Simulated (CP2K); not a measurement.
# HF/3-21G run of BNH4 (SMILES BN)

Aim: the vertical ionisation energy of BNH4 at HF/3-21G, from 2 runs. 

The results are computed with CP2K 2026.2.

4 further runs of the same task are left out: 2 that didn't finish, 2 set aside as unsound or not needed.

### Step 1. The structure to begin with

The species is BNH4 (6 atoms), meant as a singlet with charge 0. As SMILES, `BN`. Geometry: relaxed at PBE0-D4/def2-TZVP.

Bond lengths: B1–N2 1.385 Å, B1–H3 1.197 Å, B1–H4 1.197 Å, N2–H5 1.006 Å, N2–H6 1.006 Å. Angles: B1–N2–H5 123.2°, B1–N2–H6 123.2°, N2–B1–H3 119.0°, N2–B1–H4 119.0°, H5–N2–H6 113.5°, H3–B1–H4 122.0°.

### Step 2. The energy at HF/3-21G

qs.inp

```
&GLOBAL
    PROJECT qs
    RUN_TYPE ENERGY
    PRINT_LEVEL MEDIUM
&END GLOBAL

&FORCE_EVAL
    METHOD QS
    &DFT
        BASIS_SET_FILE_NAME ./3_21g.basis
        POTENTIAL_FILE_NAME POTENTIAL
        &QS
            METHOD GAPW
            EPS_DEFAULT 1.0E-10
        &END QS
        # plane-wave cutoff in Ry
        &MGRID
            CUTOFF 280
            REL_CUTOFF 50
            NGRIDS 4
        &END MGRID
        # no periodic images
        &POISSON
            PERIODIC NONE
            POISSON_SOLVER MULTIPOLE
        &END POISSON
        # self-consistent field
        &SCF
            SCF_GUESS ATOMIC
            EPS_SCF 1.0E-07
            MAX_SCF 150
            ADDED_MOS 5
            &DIAGONALIZATION
                ALGORITHM STANDARD
            &END DIAGONALIZATION
            &MIXING
                METHOD DIRECT_P_MIXING
                ALPHA 0.4
            &END MIXING
        &END SCF
        # functional
        &XC
            &XC_FUNCTIONAL NONE
            &END XC_FUNCTIONAL
            # exact exchange
            &HF
                FRACTION 1
                &SCREENING
                    EPS_SCHWARZ 1.0E-10
                &END SCREENING
                &MEMORY
                    MAX_MEMORY 1050
                &END MEMORY
            &END HF
        &END XC
        &PRINT
            &MOMENTS
                PERIODIC F
                REFERENCE COM
                MAX_MOMENT 1
            &END MOMENTS
            &MO ON
                ENERGIES T
                OCCUPATION_NUMBERS T
                NDIGITS 6
                &EACH
                    QS_SCF 0
                &END EACH
                ADD_LAST NUMERIC
            &END MO
            &LOWDIN ON
            &END LOWDIN
            &HIRSHFELD OFF
            &END HIRSHFELD
        &END PRINT
    &END DFT
    # structure
    &SUBSYS
        &CELL
            ABC 8.3 9.7 8.9
            PERIODIC NONE
        &END CELL
        &COORD
            B     -0.128200    -0.679600    -0.025600
            N      0.146100     0.677400     0.010800
            H      0.225800    -1.368000     0.887500
            H     -0.712000    -1.128700    -0.969200
            H     -0.121600     1.313700    -0.720800
            H      0.632000     1.121400     0.771300
        &END COORD
        &TOPOLOGY
            &CENTER_COORDINATES
            &END CENTER_COORDINATES
        &END TOPOLOGY
        &KIND B
            BASIS_SET 3-21G
            POTENTIAL ALL
            LEBEDEV_GRID 194
            RADIAL_GRID 100
        &END KIND
        &KIND N
            BASIS_SET 3-21G
            POTENTIAL ALL
            LEBEDEV_GRID 194
            RADIAL_GRID 100
        &END KIND
        &KIND H
            BASIS_SET 3-21G
            POTENTIAL ALL
            LEBEDEV_GRID 194
            RADIAL_GRID 100
        &END KIND
    &END SUBSYS
&END FORCE_EVAL
```

On the command line:

```bash
$ OMP_NUM_THREADS=1 cp2k.psmp -i qs.inp -o qs.out
```

Log:

```text
CP2K| version string:                                       CP2K version 2026.2
[...]
 GLOBAL| Method name                                                        CP2K
[...]
 GLOBAL| Run type                                                         ENERGY
[...]
 DFT| Spin restricted Kohn-Sham (RKS) calculation                            RKS
 DFT| Multiplicity                                                             1
[...]
 DFT| Charge                                                                   0
[...]
 QS| Method:                                                                GAPW
[...]
 QS| Density cutoff [a.u.]:                                                140.0
[...]
 QS| Relative density cutoff [a.u.]:                                        25.0
[...]
                             - Atoms:                                          6
[...]
                             - Spherical basis functions:                     26
[...]
 Number of electrons:                                                         16
[...]
     1 P_Mix/Diag. 0.40E+00    0.4     0.88853677       -81.4099192470 -8.14E+01
[...]
    16 DIIS/Diag.  0.42E-07    0.2     0.00000002       -81.0444066714 -2.27E-13
  *** SCF run converged in    16 steps ***
[...]
  Overlap energy of the core charge distribution:               0.00001713989944
  Self energy of the core charge distribution:                -69.69381038746909
  Core Hamiltonian energy:                                    -11.43953914491221
  Hartree energy:                                              26.35437490143071
  Exchange-correlation energy:                                  0.00000000000000
  Hartree-Fock Exchange energy:                               -11.90223879462100
[...]
                     Mulliken Population Analysis
 #  Atom  Element  Kind  Atomic population                           Net charge
       1     B        1          4.615382                              0.384618
       2     N        2          7.890099                             -0.890099
       3     H        3          1.079513                             -0.079513
       4     H        3          1.079164                             -0.079164
       5     H        3          0.667917                              0.332083
       6     H        3          0.667924                              0.332076
 # Total charge                             16.000000                  0.000000
[...]
  Dipole moment [Debye]
    X=  0.4102475E+00 Y=  0.2029782E+01 Z=  0.5386940E-01  Total=      2.0715259
 ENERGY| Total FORCE_EVAL ( QS ) energy [hartree]            -81.044406671398107
[...]
```

It took 3.6 s on 1 thread of Arm Neoverse V1, shared host; peak memory 0.41 GiB.

### Step 3. The doublet cation

molecule.xyz

```xyz
6

B     -0.128200    -0.679600    -0.025600
N      0.146100     0.677400     0.010800
H      0.225800    -1.368000     0.887500
H     -0.712000    -1.128700    -0.969200
H     -0.121600     1.313700    -0.720800
H      0.632000     1.121400     0.771300
```

qs.inp

```
&GLOBAL
    PROJECT_NAME qs
    RUN_TYPE ENERGY
    PRINT_LEVEL MEDIUM
&END GLOBAL

&FORCE_EVAL
    METHOD QUICKSTEP
    &DFT
        BASIS_SET_FILE_NAME ./3_21g.basis
        POTENTIAL_FILE_NAME POTENTIAL
        CHARGE 1
        MULTIPLICITY 2
        UKS T
        &QS
            METHOD GAPW
            EPS_DEFAULT 1.0E-10
        &END QS
        &MGRID
            CUTOFF 280
            REL_CUTOFF 50
            NGRIDS 4
        &END MGRID
        &POISSON
            PERIODIC NONE
            POISSON_SOLVER MULTIPOLE
        &END POISSON
        &SCF
            SCF_GUESS ATOMIC
            EPS_SCF 1.0E-06
            MAX_SCF 50
            &OT ON
                MINIMIZER DIIS
                PRECONDITIONER FULL_ALL
            &END OT
            &OUTER_SCF
                EPS_SCF 1.0E-06
                MAX_SCF 5
            &END OUTER_SCF
        &END SCF
        &XC
            &XC_FUNCTIONAL NONE
            &END XC_FUNCTIONAL
            &HF
                FRACTION 1
                &SCREENING
                    EPS_SCHWARZ 1.0E-10
                    SCREEN_ON_INITIAL_P F
                &END SCREENING
                &INTERACTION_POTENTIAL
                    POTENTIAL_TYPE COULOMB
                &END INTERACTION_POTENTIAL
                &MEMORY
                    MAX_MEMORY 1050
                &END MEMORY
            &END HF
        &END XC
        &PRINT
            &MOMENTS
                PERIODIC F
                REFERENCE COM
                MAX_MOMENT 1
            &END MOMENTS
            &MO_CUBES
                NLUMO 3
                NHOMO -1
                WRITE_CUBE F
            &END MO_CUBES
            &LOWDIN ON
            &END LOWDIN
            &HIRSHFELD OFF
            &END HIRSHFELD
        &END PRINT
    &END DFT
    &SUBSYS
        &CELL
            ABC [angstrom] 8.3 9.7 8.9
            PERIODIC NONE
        &END CELL
        &TOPOLOGY
            COORD_FILE_NAME molecule.xyz
            COORD_FILE_FORMAT XYZ
            &CENTER_COORDINATES
            &END CENTER_COORDINATES
        &END TOPOLOGY
        &KIND B
            BASIS_SET 3-21G
            POTENTIAL ALL
            LEBEDEV_GRID 194
            RADIAL_GRID 100
        &END KIND
        &KIND N
            BASIS_SET 3-21G
            POTENTIAL ALL
            LEBEDEV_GRID 194
            RADIAL_GRID 100
        &END KIND
        &KIND H
            BASIS_SET 3-21G
            POTENTIAL ALL
            LEBEDEV_GRID 194
            RADIAL_GRID 100
        &END KIND
    &END SUBSYS
&END FORCE_EVAL
```

On the command line:

```bash
$ OMP_NUM_THREADS=1 cp2k.psmp -i qs.inp > qs.out 2>&1
```

Log:

```text
CP2K| version string:                                       CP2K version 2026.2
[...]
 GLOBAL| Method name                                                        CP2K
[...]
 GLOBAL| Run type                                                         ENERGY
[...]
 DFT| Spin unrestricted (spin-polarized) Kohn-Sham calculation               UKS
 DFT| Multiplicity                                                             2
[...]
 DFT| Charge                                                                   1
[...]
 QS| Method:                                                                GAPW
[...]
 QS| Density cutoff [a.u.]:                                                140.0
[...]
 QS| Relative density cutoff [a.u.]:                                        25.0
[...]
                             - Atoms:                                          6
[...]
                             - Spherical basis functions:                     26
[...]
 Number of electrons:                                                          8
[...]
     1 OT DIIS     0.15E+00    0.4     0.20697989       -76.7909686453 -7.68E+01
[...]
     6 OT DIIS     0.15E+00    0.3     0.00000087       -80.6875193106 -8.81E-10
  *** SCF run converged in     6 steps ***
[...]
  Overlap energy of the core charge distribution:               0.00001713989944
  Self energy of the core charge distribution:                -69.69381038746909
  Core Hamiltonian energy:                                    -11.67822629543524
  Hartree energy:                                              26.70986756037250
  Exchange-correlation energy:                                  0.00000000000000
  Hartree-Fock Exchange energy:                               -11.64738573206379
[...]
                     Mulliken Population Analysis
 #  Atom  Element  Kind  Atomic population (alpha,beta) Net charge  Spin moment
       1     B        1         2.281871     2.264470     0.453659     0.017400
       2     N        2         4.338338     3.212407    -0.550744     1.125931
       3     H        3         0.459997     0.465716     0.074287    -0.005719
       4     H        3         0.459693     0.465424     0.074883    -0.005731
       5     H        3         0.230048     0.295993     0.473959    -0.065945
       6     H        3         0.230053     0.295989     0.473957    -0.065936
 # Total charge and spin        8.000000     7.000000     1.000000     1.000000
[...]
  Dipole moment [Debye]
    X=  0.5839402E+00 Y=  0.2876352E+01 Z=  0.7549424E-01  Total=      2.9359984
[...]
 HOMO - LUMO gap [eV] :   11.600955
 ENERGY| Total FORCE_EVAL ( QS ) energy [hartree]            -80.687519310616437
[...]
```

It took 17 s on 1 thread of Arm Neoverse V1, shared host; peak memory 0.43 GiB.

### Step 4. Summary of results

Level: HF/3-21G.

| quantity | value |
| --- | --- |
| singlet BNH4: total energy | -81.04441 Eh |
| singlet BNH4: dipole moment | 2.07 D |
| singlet BNH4: HOMO energy | -11.85 eV |
| singlet BNH4: LUMO energy | 4.73 eV |
| singlet BNH4: HOMO–LUMO gap | 16.57 eV |
| doublet cation: total energy | -80.68752 Eh |
| doublet cation: HOMO energy (highest over α and β) | -19.79 eV |
| doublet cation: LUMO energy (lowest over α and β) | -8.19 eV |
| doublet cation: ⟨S²⟩ | 0.756 |
| vertical ionisation energy (to the doublet cation) | 9.711 eV |

What this shows: Removing an electron at fixed nuclei costs 9.71 eV (224 kcal/mol). −ε(HOMO) before ionisation, 11.85 eV, is 2.14 eV above this ionisation energy.
